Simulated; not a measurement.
Input:

Input:
```yaml
crystal:
  periodic: [false, false, false]
  atoms:
    - {symbol: Ge, position_ang: [0.00000000, 0.00000000, 0.00000000]}
basis:
  gaussian:
    orbitals: def2-TZVPD
hamiltonian:
  xc: {name: B3LYP}
total_charge: -1
magnetization: {spin_polarized: true, initial_magnetization: 3}
scf: {lower_state_search: full}
```

Which total energy does the run end on?

-2076.99644 Eh (B3LYP/def2-TZVPD). The basis has 54 functions.
